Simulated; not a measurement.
Results of r²SCAN+rVV10 (plane waves, PAW) for rutile MnO2.

The input as run:

Input:
```yaml
crystal:
  lattice:
    - [4.3419211816, -0.0000000016, 0.0]
    - [-0.0000000016, 4.3419211816, 0.0]
    - [0.0, 0.0, 2.8377040135]
  atoms:
    - { symbol: Mn, position: [0.0, 0.0, 0.0], spin: 3.0 }
    - { symbol: Mn, position: [0.5, 0.5, 0.5], spin: -3.0 }
    - { symbol: O, position: [0.3045794847, 0.3045794847, 0.0], spin: 0.0 }
    - { symbol: O, position: [0.8045794842, 0.1954205158, 0.5], spin: 0.0 }
    - { symbol: O, position: [0.1954205158, 0.8045794842, 0.5], spin: 0.0 }
    - { symbol: O, position: [0.6954205153, 0.6954205153, 0.0], spin: 0.0 }
basis:
  ecutwfc: 560
  ecutrho_ratio: 4
  xc_grid: 3
kpoints:
  mp_grid: { grid: [8, 8, 12] }
hamiltonian:
  xc: r2scan
  dispersion: rvv10
  pseudopotentials: { kind: paw }
scf:
  occupations: { method: fermi_dirac, width: 0.01 }
output:
  forces: true
  stress: true
  eigenvalues: true
magnetization:
  spin_polarized: true
relax:
  f_tol: 0.004
  escape_saddle: false
  max_steps: 80
  cell: { stress_tol: 0.02, fix: [volume] }
```

From the output:

```
Relaxation: its limit of steps is 80 (relax.max_steps)
Crystal: 6 atoms, lattice volume = 53.497 Å³
Basis set: ecut = 560 eV, 1591 PW (Γ), exchange–correlation on 108×108×72 points (27 copies of the dense FFT grid, shifted against one another)
Bands: 36, of which v1, the nominal top of the filled ones, is band 27 counted from 1 (26 counted from 0)
Symmetry: 8 space group operations
Space group: Cmmm (ITA 65), of the structure as read, at distance tolerance 3.8e-5 Å
k-points: 147 of 768
Initial density: superposition of atomic densities (chi_scale 0.1, normalization cell, long waves kept (reshape's long-wave potential 0.00 eV rms))
Functional: x = r2scan, c = r2scan + rvv10(b = 11.95, C = 0.0093); τ floored in thin density (d = 2e-4 eV/Å³)
spin=Collinear: Kerker preconditioning applied to the charge; magnetization (m = ρ↑ − ρ↓) channel mixes plain (no charge-response kernel on spin).
spin=Collinear: Resta preconditioning applied to the charge; magnetization (m = ρ↑ − ρ↓) channel mixes plain (no charge-response kernel on spin).
SCF 1 converged in 15 iterations: F = -10081.284108 eV  dr2 = 6.00e-10
Crystal: 6 atoms, lattice volume = 53.497 Å³
Initial density: handed on by an earlier stage of this run
spin=Collinear: Resta preconditioning applied to the charge; magnetization (m = ρ↑ − ρ↓) channel mixes plain (no charge-response kernel on spin).
SCF 2 converged in 6 iterations: F = -10081.284587 eV  dr2 = 3.77e-7
Crystal: 6 atoms, lattice volume = 53.497 Å³
spin=Collinear: Resta preconditioning applied to the charge; magnetization (m = ρ↑ − ρ↓) channel mixes plain (no charge-response kernel on spin).
SCF 3 converged in 7 iterations: F = -10081.284883 eV  dr2 = 1.72e-7
Crystal: 6 atoms, lattice volume = 53.497 Å³
spin=Collinear: Resta preconditioning applied to the charge; magnetization (m = ρ↑ − ρ↓) channel mixes plain (no charge-response kernel on spin).
SCF 4 converged in 12 iterations: F = -10081.284887 eV  dr2 = 2.79e-13
SCF converged after 12 iterations
Magnetization: 0.0000 μB (27.0000 up, 27.0000 down)
Free energy (F): -10081.284887 eV
Internal energy: -10081.284887 eV  (E = F + TS)
E sigma→0 (E₀):  -10081.284887 eV
Fermi energy:    11.258652 eV
--- Forces (eV/Å), atoms counted from 1 ---
  atom   1  Mn     0.00000000     0.00000000     0.00000000
  atom   2  Mn     0.00000000    -0.00000000     0.00000000
  atom   3  O      0.00024120     0.00024120     0.00000000
  atom   4  O      0.00024121    -0.00024121     0.00000000
  atom   5  O     -0.00024121     0.00024121     0.00000000
  atom   6  O     -0.00024120    -0.00024120     0.00000000
--- Stress (GPa, compression-positive) ---
        5.562638       0.000001       0.000000
        0.000001       5.562638       0.000000
        0.000000       0.000000       5.583786
  P = ⅓ Tr σ = 5.5697 GPa (55.697 kbar)
```

The cell is one volume of an energy–volume scan, off the minimum.

The PAW data were made under PBE.

The run is spin-polarised with opposed starting moments, which need not be the measured order. The log's space group, Cmmm, counts the two Mn sites as different because their moments are opposed; the rutile crystal itself is P4₂/mnm (136).

Note: without U or exact exchange, gaps and moments of open d shells tend to come out too small.

Cost on a shared machine: about 3 core-minutes (a rough figure).
